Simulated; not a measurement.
LuBrO:
```xyz
6
Lattice="3.7482 0.0000 0.0000 0.0000 3.7482 0.0000 0.0000 0.0000 8.4361" Properties=species:S:1:pos:R:3 pbc="T T T"
Lu     0.0000     1.8741     3.1121
Lu     1.8741     0.0000     5.3240
Br     1.8741     0.0000     1.4704
Br     0.0000     1.8741     6.9657
O      0.0000     0.0000     4.2180
O      1.8741     1.8741     4.2180
```

Relaxed with r²SCAN+D4.

Problem. Map the valence electron density (e/Å³), cut off at 1 on the plane through (0.000, 0.500, 0.369) spanned by u = [1, 0, 0] and v = [0, 0, 1] in lattice vectors, from the unnamed program at the r²SCAN+D4 level (PAW).

Solution. x is the fraction of u, y of v (the angle between them is 90°; rows are the nearest grid lines); atoms in the plane: Lu at (0.00, 0.00), Br at (0.00, 0.46), O at (0.50, 0.13).
```
|99999621222212699999|
|99999310000001399999|
|99995200000000259999|
|33210000000000001233|
|00000000000000000000|
|00000000000000000000|
|00000000000000000000|
|00000000000000000000|
|00000000000000000000|
|22211000000000011222|
|55432100000000123455|
|99996310000001369999|
|13899531000013599831|
|45999531000013599954|
|99997421000012479999|
|77643210000001234677|
|21111000000000011112|
|00000012233221000000|
|00000124677642100000|
|00001389999998310000|
|33223599999999532233|
|99996579999997569999|
|99999557999975599999|
|99999621222212699999|
```
Scale: ten equal steps from 0.013 (start of '0') to 1.00 (end of '9'), in the order '0123456789'; x runs from 0.000 to 1.00, y from 0.000 (bottom) to 1.00 (top).

The density is the valence pseudo-density with augmentation charge, so density and ELF within about 1 Å of a nucleus are not all-electron values.

Space group P4/nmm. A phase with this formula and space group has been measured at room temperature (as given in COD 2214421: Acta Crystallographica Section E 63, i156 (2007)). The cell was relaxed with r²SCAN+D4 under the symmetry of its start; its stability against distortions is not shown here. Scalar-relativistic: spin–orbit coupling is off unless named, which matters more the heavier the elements.

Potentials: the later of the program's two PAW sets.
